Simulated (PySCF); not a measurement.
Level of theory: PBE-D3(BJ)/def2-TZVP // B3LYP-D3(BJ)/def2-TZVP in PySCF. All species are isolated molecules in the gas phase. Excitations are Tamm–Dancoff values on a coarser integration grid. The basis has no diffuse functions, so Rydberg states are missing or too high.

Reference species (SMILES): `FC(F)F` (neutral, multiplicity 1).

* **HOMO**: -9.46 eV
* **brightest of the four lowest singlets (TDA)**: 10.97 eV
* **S1 excitation (TDA)**: 10.86 eV

Changed species: `FC(F)(F)F` (0 of 4 F replaced by H; the reference has 1 of 4 F replaced by H).

### Question
Give the shifts of the HOMO, brightest of the four lowest singlets (TDA) and S1 excitation (TDA).

### Answer
the HOMO falls by 0.87 eV, to -10.33 eV; the brightest of the four lowest singlets (TDA) increases by 2.41 eV, to 13.38 eV; the S1 excitation (TDA) increases by 1.24 eV, to 12.10 eV.
